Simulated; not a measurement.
Input:
A basis named .json is the Basis Set Exchange file of that set.

Input:
```yaml
crystal:
  periodic: [false, false, false]
  atoms:
    - {symbol: C, position_ang: [0.89987723, -0.63980222, 0.00820165]}
    - {symbol: C, position_ang: [2.37731719, -0.24900855, 0.01729122]}
    - {symbol: C, position_ang: [0.00782472, 0.58561474, -0.00172371]}
    - {symbol: H, position_ang: [0.66398392, -1.24623472, 0.88519130]}
    - {symbol: H, position_ang: [0.67618002, -1.25155889, -0.86828578]}
    - {symbol: H, position_ang: [3.01152601, -1.13632650, 0.02439659]}
    - {symbol: Cl, position_ang: [-1.74447778, 0.13955873, -0.01255726]}
    - {symbol: H, position_ang: [2.63841844, 0.33933707, -0.86522713]}
    - {symbol: H, position_ang: [2.62614223, 0.34469621, 0.89976719]}
    - {symbol: H, position_ang: [0.15871891, 1.20107121, 0.88308760]}
    - {symbol: H, position_ang: [0.17103800, 1.19569335, -0.88807143]}
basis:
  gaussian:
    orbitals: aug-cc-pV_D+d_Z.json
magnetization: {spin_polarized: false}
correlation: {method: ccsd_t, electrons: outside_noble_gas}
```

Task: What final total energy does it print?

Result: -577.88698 Eh (CCSD(T)/aug-cc-pV(D+d)Z). The basis has 164 functions. The run takes roughly 50 core-seconds.
